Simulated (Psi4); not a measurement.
**A workflow on N2H (dinitrogen monohydride)**

Aim: a structure relaxation (UMP2/cc-pVTZ), then vibrational wavenumbers, then a single-point energy (UCCSD(T)/cc-pVTZ) of N2H (dinitrogen monohydride). 

Program for the calculation: Psi4 1.11.

## Step 1: The system as given

N2H has 3 atoms, charge 0, and is taken as a doublet. As SMILES, `[N]=N`. All atoms were displaced at random from a relaxed shape. The run starts from this shape.

Bond lengths: N1–N2 1.079 Å, N2–H3 1.007 Å. Angles: N1–N2–H3 134.5°.

## Step 2: A geometry optimisation at UMP2/cc-pVTZ (density fitting, density fitting for correlation) (run 1)

The input, input.inp:

```
memory 1.6 GB

molecule mol {
  0 2
  N      0.707689    -0.632758     0.257472
  N     -0.175584    -0.120568    -0.091435
  H     -0.480257     0.839593    -0.095309
}

set {
  reference    uhf
  geom_maxiter 60
  freeze_core  true
}

optimize("mp2/cc-pVTZ")
```

Command:

```sh
$ psi4 -n 1 input.inp input.out
```

input.out:

```text
Psi4 1.11 release

gradient() will perform analytic gradient computation.
    For method 'MP2', SCF Algorithm Type (re)set to DISK_DF.

   => Loading Basis Set <=

    Name: CC-PVTZ
    Role: ORBITAL
    Keyword: BASIS

         ---------------------------------------------------------
                                   SCF
                              UHF Reference
                        1 Threads,   1525 MiB Core
         ---------------------------------------------------------

  ==> Geometry <==

    Molecular point group: cs
    Full point group: Cs

    Geometry (in Angstrom), charge = 0, multiplicity = 2:

       Center              X                  Y                   Z               Mass
    ------------   -----------------  -----------------  -----------------  -----------------
         N            0.499648773233    -0.301007718657     0.000000000000    14.003074004430
         N           -0.447557394300     0.215757566037     0.000000000000    14.003074004430
         H           -0.723775864720     1.184495480710     0.000000000000     1.007825032230

  Running in cs symmetry.

  Rotational constants: A =     40.16550  B =      1.73011  C =      1.65867 [cm^-1]
  Rotational constants: A = 1204131.39295  B =  51867.53329  C =  49725.61982 [MHz]
  Nuclear repulsion =   29.633223363254466

  Charge       = 0
  Multiplicity = 2
  Electrons    = 15
  Nalpha       = 8
  Nbeta        = 7

  ==> Algorithm <==

  SCF Algorithm Type is DISK_DF.
  DIIS enabled.
  MOM disabled.
  Fractional occupation disabled.
  Guess Type is SAD.
  Energy threshold   = 1.00e-10
  Density threshold  = 1.00e-10
  Integral threshold = 1.00e-12

  ==> Primary Basis <==

  Basis Set: CC-PVTZ
    Blend: CC-PVTZ
    Number of shells: 26
    Number of basis functions: 74
    Number of Cartesian functions: 85
    Spherical Harmonics?: true
    Max angular momentum: 3

   => Loading Basis Set <=

    Name: (CC-PVTZ AUX)
    Role: JKFIT
    Keyword: DF_BASIS_SCF

  ==> Integral Setup <==

  ==> DiskDFJK: Density-Fitted J/K Matrices <==

    J tasked:                  Yes
    K tasked:                  Yes
    wK tasked:                  No
    Integrals threads:           1
    Memory [MiB]:             1144
    Algorithm:                Core
    Integral Cache:           SAVE
    Schwarz Cutoff:          1E-12
    Fitting Condition:       1E-10

   => Auxiliary Basis Set <=

  Basis Set: (CC-PVTZ AUX)
    Blend: CC-PVTZ-JKFIT
    Number of shells: 60
    Number of basis functions: 188
    Number of Cartesian functions: 227
    Spherical Harmonics?: true
    Max angular momentum: 4

  Minimum eigenvalue in the overlap matrix is 9.2922059168E-04.
  Reciprocal condition number of the overlap matrix is 1.8646977735E-04.
    Using symmetric orthogonalization.

  ==> Pre-Iterations <==

  SCF Guess: Superposition of Atomic Densities via on-the-fly atomic UHF (no occupation information).

   -------------------------
    Irrep   Nso     Nmo
   -------------------------
     A'        50      50
     A"        24      24
   -------------------------
    Total      74      74
   -------------------------

  ==> Iterations <==

                           Total Energy        Delta E     RMS |[F,P]|

   @DF-UHF iter SAD:  -108.92519083744267   -1.08925e+02   0.00000e+00
   @DF-UHF iter   1:  -109.41328428999556   -4.88093e-01   4.36831e-03 DIIS/ADIIS
   @DF-UHF iter   2:  -109.44051930938704   -2.72350e-02   1.98611e-03 DIIS/ADIIS
   @DF-UHF iter   3:  -109.44535520686463   -4.83590e-03   7.39969e-04 DIIS/ADIIS
   @DF-UHF iter   4:  -109.44655295301109   -1.19775e-03   3.40250e-04 DIIS/ADIIS
   @DF-UHF iter   5:  -109.44693096602280   -3.78013e-04   1.64217e-04 DIIS/ADIIS
   @DF-UHF iter   6:  -109.44712656042071   -1.95594e-04   9.16645e-05 DIIS
   @DF-UHF iter   7:  -109.44721106649996   -8.45061e-05   5.27555e-05 DIIS
   @DF-UHF iter   8:  -109.44724962641538   -3.85599e-05   3.29822e-05 DIIS
   @DF-UHF iter   9:  -109.44726574126636   -1.61149e-05   2.30692e-05 DIIS
   @DF-UHF iter  10:  -109.44727702111021   -1.12798e-05   1.14804e-05 DIIS
   @DF-UHF iter  11:  -109.44727971755492   -2.69644e-06   3.20037e-06 DIIS
   @DF-UHF iter  12:  -109.44727982748564   -1.09931e-07   1.37175e-06 DIIS
   @DF-UHF iter  13:  -109.44727984408837   -1.66027e-08   5.22433e-07 DIIS
   @DF-UHF iter  14:  -109.44727984627816   -2.18979e-09   1.54430e-07 DIIS
   @DF-UHF iter  15:  -109.44727984640615   -1.27983e-10   4.38349e-08 DIIS
   @DF-UHF iter  16:  -109.44727984641314   -6.99174e-12   1.85559e-08 DIIS
   @DF-UHF iter  17:  -109.44727984641379   -6.53699e-13   4.22659e-09 DIIS
   @DF-UHF iter  18:  -109.44727984641392   -1.27898e-13   1.51321e-09 DIIS
   @DF-UHF iter  19:  -109.44727984641386    5.68434e-14   6.59889e-10 DIIS
   @DF-UHF iter  20:  -109.44727984641376    9.94760e-14   2.80247e-10 DIIS
   @DF-UHF iter  21:  -109.44727984641388   -1.13687e-13   1.13517e-10 DIIS
   @DF-UHF iter  22:  -109.44727984641395   -7.10543e-14   6.89220e-11 DIIS
  Energy and wave function converged.

  ==> Post-Iterations <==

   @Spin Contamination Metric:   1.918235812E-02
   @S^2 Expected:                7.500000000E-01
   @S^2 Observed:                7.691823581E-01
   @S   Expected:                5.000000000E-01
   @S   Observed:                5.000000000E-01

    Orbital Energies [Eh]
    ---------------------

    Alpha Occupied:

       1Ap   -15.632533     2Ap   -15.624317     3Ap    -1.473751
       4Ap    -0.942192     5Ap    -0.717750     6Ap    -0.651445
       1App   -0.601361     7Ap    -0.333242

    Alpha Virtual:

       8Ap     0.143853     2App    0.171780     9Ap     0.433662
      10Ap     0.525458    11Ap     0.553338     3App    0.566935
[... 31 lines left out ...]
    One-Electron Energy =                -206.8753838166303467
[... 27 lines left out ...]
 Dipole Z            :          0.0000000            0.0000000            0.0000000
[... 75 lines left out ...]
  MBIS_D_CONVERGENCE            => (empty)
[... 71 lines left out ...]
	For this residual convergence, default PCG convergence is:     1.00e-07
[... 37 lines left out ...]
	DF-MP2 Total Energy (a.u.)         :  -109.80951769570683
[... 184 lines left out ...]
                           Total Energy        Delta E     RMS |[F,P]|
[... 5 lines left out ...]
   @DF-UHF iter   4:  -109.46410838082397   -2.04539e-04   1.29752e-04 DIIS/ADIIS
[... 4 lines left out ...]
   @DF-UHF iter   9:  -109.46453964606772   -6.06396e-05   2.01651e-05 DIIS
[... 4 lines left out ...]
   @DF-UHF iter  14:  -109.46455520479574   -3.92731e-10   6.92290e-08 DIIS
[... 4 lines left out ...]
   @DF-UHF iter  19:  -109.46455520482191   -5.68434e-14   1.61718e-10 DIIS
[... 7 lines left out ...]
   @S^2 Observed:                8.007422011E-01
[... 14 lines left out ...]
    Nuclear Repulsion Energy =             28.1761999169493507
[... 27 lines left out ...]
 Dipole Y            :         -0.3896338            1.1437485            0.7541147
[... 74 lines left out ...]
  MAX_MOGRAD_CONVERGENCE        => (empty)
[... 72 lines left out ...]
	Warning: cc_lambda option is changed to TRUE
[... 36 lines left out ...]
	DF-SCS(N)-MP2 Total Energy (a.u.)  :  -109.62693681012765
[... 88 lines left out ...]
	  Convergence Criteria     1.00e-06 *    3.00e-04 *             o    1.20e-03 *             o
[... 70 lines left out ...]
   @DF-UHF iter   3:  -109.46642025035416   -4.58185e-05   4.09946e-05 DIIS
[... 4 lines left out ...]
   @DF-UHF iter   8:  -109.46644097785429   -7.16874e-07   5.66222e-06 DIIS
[... 4 lines left out ...]
   @DF-UHF iter  13:  -109.46644246661738   -2.50267e-10   4.68241e-08 DIIS
[... 4 lines left out ...]
   @DF-UHF iter  18:  -109.46644246663223   -1.42109e-14   3.65329e-10 DIIS
[... 7 lines left out ...]
   @S^2 Expected:                7.500000000E-01
[... 11 lines left out ...]
  @DF-UHF Final Energy:  -109.46644246663219
[... 30 lines left out ...]
 Dipole X            :          0.3710166           -0.6241812           -0.2531646
[... 73 lines left out ...]
  LS_THC_WEIGHTS_TOLERANCE      => (empty)
[... 58 lines left out ...]
  R_CONVERGENCE                 => (empty)
[... 51 lines left out ...]
	DF-SOS-MP2 Total Energy (a.u.)     :  -109.81831942810355
[... 87 lines left out ...]
	   Step    Total Energy     Delta E     Max Force     RMS Force      Max Disp      RMS Disp
[... 71 lines left out ...]
   @DF-UHF iter   2:  -109.46668341019702   -4.44184e-06   1.82549e-05 DIIS
[... 4 lines left out ...]
   @DF-UHF iter   7:  -109.46668577498828   -1.40010e-08   9.06705e-07 DIIS
[... 4 lines left out ...]
   @DF-UHF iter  12:  -109.46668580974634   -8.83063e-11   3.44154e-08 DIIS
[... 4 lines left out ...]
   @DF-UHF iter  17:  -109.46668580975845    1.42109e-13   1.65102e-10 DIIS
[... 7 lines left out ...]
   @S^2 Observed:                8.067736700E-01
[... 14 lines left out ...]
    Nuclear Repulsion Energy =             28.1665743118198151
[... 27 lines left out ...]
 Dipole Y            :         -0.3992098            1.1348879            0.7356781
[... 74 lines left out ...]
  MAX_MOGRAD_CONVERGENCE        => (empty)
[... 72 lines left out ...]
	Warning: cc_lambda option is changed to TRUE
[... 36 lines left out ...]
	DF-SCS(N)-MP2 Total Energy (a.u.)  :  -109.62820664998485
[... 88 lines left out ...]
	  Convergence Criteria     1.00e-06 *    3.00e-04 *             o    1.20e-03 *             o
[... 70 lines left out ...]
   @DF-UHF iter   3:  -109.46668977379295   -5.68414e-09   8.71675e-07 DIIS
[... 4 lines left out ...]
   @DF-UHF iter   8:  -109.46668978444839   -1.33728e-09   1.45921e-07 DIIS
[... 4 lines left out ...]
   @DF-UHF iter  13:  -109.46668978532065   -2.84217e-14   6.17709e-10 DIIS
[... 7 lines left out ...]
   @S^2 Expected:                7.500000000E-01
[... 43 lines left out ...]
  @DF-UHF Final Energy:  -109.46668978532065
[... 30 lines left out ...]
 Dipole X            :          0.3710419           -0.6191306           -0.2480887
[... 73 lines left out ...]
  LS_THC_WEIGHTS_TOLERANCE      => (empty)
[... 58 lines left out ...]
  R_CONVERGENCE                 => (empty)
[... 6 lines left out ...]
  WFN                           => (empty)
  WFN_TYPE                      => DF-OMP2         !
  WRITER_FILE_LABEL             => (empty)
  ZORA_BASIS_TOLERANCE          => (empty)
  ZORA_NR_DEBUG                 => (empty)
  ZORA_PRUNING_SCHEME           => (empty)
  ZORA_RADIAL_POINTS            => (empty)
  ZORA_SPHERICAL_POINTS         => (empty)

	Warning: cc_lambda option is changed to TRUE
	For this residual convergence, default PCG convergence is:     1.00e-07
	For this energy convergence, default residual convergence is:     3.16e-07

 ==============================================================================
 ==============================================================================
 ==============================================================================

                       DF-MP2

 ==============================================================================
 ==============================================================================
 ==============================================================================

	MO spaces...

	 FC   AOCC   BOCC  AVIR   BVIR   FV
	------------------------------------------
	  2     6     5    66     67     0
	Reading DF integrals from disk ...
	Number of basis functions in the DF-HF basis: 188
	Number of basis functions in the DF-CC basis: 192

	Minimum required memory for amplitudes:      3.59 MB

	Computing DF-MP2 energy using SCF MOs (Canonical DF-MP2)...
	=======================================================================
	Nuclear Repulsion Energy (a.u.)    :    28.16161701663224
	DF-HF Energy (a.u.)                :  -109.46668978532065
	REF Energy (a.u.)                  :  -109.46668978532065
	Alpha-Alpha Contribution (a.u.)    :    -0.04896706064440
	Alpha-Beta Contribution (a.u.)     :    -0.27050791783239
	Beta-Beta Contribution (a.u.)      :    -0.04280683443455
	Scaled_SS Correlation Energy (a.u.):    -0.03059129835965
	Scaled_OS Correlation Energy (a.u.):    -0.32460950139886
	DF-SCS-MP2 Total Energy (a.u.)     :  -109.82189058507917
	DF-SOS-MP2 Total Energy (a.u.)     :  -109.81835007850276
	DF-SCS(N)-MP2 Total Energy (a.u.)  :  -109.62821184065960
	DF-MP2 Correlation Energy (a.u.)   :    -0.36228181291134
	DF-MP2 Total Energy (a.u.)         :  -109.82897159823199
	=======================================================================

	Computing unrelaxed response density matrices...

	Forming independent-pairs...
	Number of alpha independent-pairs:528
	Number of beta independent-pairs :469
	Computing the generalized Fock matrix (GFM)...
	Computing the orbital gradient...
	Forming effective orbital gradient...
	Solving orbital Z-vector equations...

	            PCG Solver
	   ------------------------------
	Iter     RMS Z Vector        RMS Residual
	----    ---------------    ---------------
	  1         4.93e-03         3.96e-03
	  2         4.37e-03         3.19e-03
	  3         4.83e-03         2.76e-03
[... 9 lines of this table left out ...]
	 13         9.86e-08         6.48e-08

	Computing the relaxed PDMs and GFM...

	total time  =          2 seconds =       0.03 minutes

	Forming Gamma^tilde...
	Backtransforming OPDM, TPDM, and GFM to the AO basis...

	total time  =          1 seconds =       0.02 minutes
    Molecular point group: c1
    Full point group: Cs

    Geometry (in Bohr), charge = 0, multiplicity = 2:

       Center              X                  Y                   Z
    ------------   -----------------  -----------------  -----------------
         N            1.043585489857    -0.493401409793     0.000000000000
         N           -0.953782880123     0.328738020565     0.000000000000
         H           -1.247748914421     2.287890805887     0.000000000000

  -Total gradient:
     Atom            X                  Y                   Z
    ------   -----------------  -----------------  -----------------
       1        0.000111963565    -0.000057593209    -0.000000000000
       2       -0.000116182280     0.000164966345     0.000000000000
       3        0.000004218715    -0.000107373136    -0.000000000000

    			-----------------------------------------

    			 OPTKING 3.0: for geometry optimizations

    			        with contributions from

    			-----------------------------------------

	                            ===> Fragment 1 <==

	 Z (Atomic Numbers)          Masses                          Geom
	       7.000000            14.003074          1.04358549 -0.49340141  0.00000000
	       7.000000            14.003074         -0.95378288  0.32873802  0.00000000
	       1.000000             1.007825         -1.24774891  2.28789081  0.00000000

	 - Coordinate -           - BOHR/RAD -       - ANG/DEG -
	 R(1,2)           =         2.159952           1.142997
	 R(2,3)           =         1.981084           1.048345
	 B(1,2,3)         =         2.110209         120.906049

	        --- Internal Coordinate Step in ANG or DEG, aJ/ANG or AJ/DEG ---
	-------------------------------------------------------------------------------
	           Coordinate      Previous         Force          Change          New
	           ----------      --------        ------          ------        ------
	               R(1,2)       1.14300       -0.00103       -0.00004       1.14296
	               R(2,3)       1.04834        0.00088        0.00016       1.04851
	             B(1,2,3)     120.90605       -0.00000       -0.00913     120.89692
	-------------------------------------------------------------------------------

	                                 ==> Convergence Check <==

	Measures of convergence in internal coordinates in au.

	Criteria marked as inactive (o), active & met (*), and active & unmet ( ).

	----------------------------------------------------------------------------------------------
	   Step    Total Energy     Delta E     Max Force     RMS Force      Max Disp      RMS Disp
	----------------------------------------------------------------------------------------------
	  Convergence Criteria     1.00e-06 *    3.00e-04 *             o    1.20e-03 *             o
	----------------------------------------------------------------------------------------------
	     5    -109.82897160   -3.22e-07 *    1.25e-04 *    9.60e-05 o    3.10e-04 *    2.05e-04 o  ~
	----------------------------------------------------------------------------------------------

Next Geometry in Ang
	Fragment 1 (Ang)

	    N   0.5522384679  -0.2610685597   0.0000000000
	    N  -0.5047337509   0.1738614287   0.0000000000
	    H  -0.6602635126   1.2107706930   0.0000000000

    Final optimized geometry and variables:
    Molecular point group: cs
    Full point group: Cs

    Geometry (in Angstrom), charge = 0, multiplicity = 2:

    N            0.552241658618    -0.261096781775     0.000000000000
    N           -0.504720164088     0.173960668764     0.000000000000
    H           -0.660280290150     1.210699674977     0.000000000000

    Psi4 run time: 0:00:39.32

[set-up sections that repeat, and orbital energies of the middle runs, are left out above]
```

The script printed:

```text
Optimizer: Optimization complete!
```

Wall time 42 s (1 thread of Intel Xeon at 2.50GHz (Skylake/Cascade Lake), shared host); peak memory 0.66 GiB.

Steps, from the record of the run:

| step | energy from the first frame kept (eV) | largest force (eV/Å) |
| --- | --- | --- |
| 0 | 0.0000 | 12.2174 |
| 1 | -0.5173 | 0.6644 |
| 2 | -0.5290 | 0.1023 |
| 3 | -0.5294 | 0.0302 |
| 4 | -0.5294 | 0.0104 |

After the run. Bond lengths: N1–N2 1.143 Å, N2–H3 1.048 Å. Angles: N1–N2–H3 120.9°.

[end of part 1 of 2]
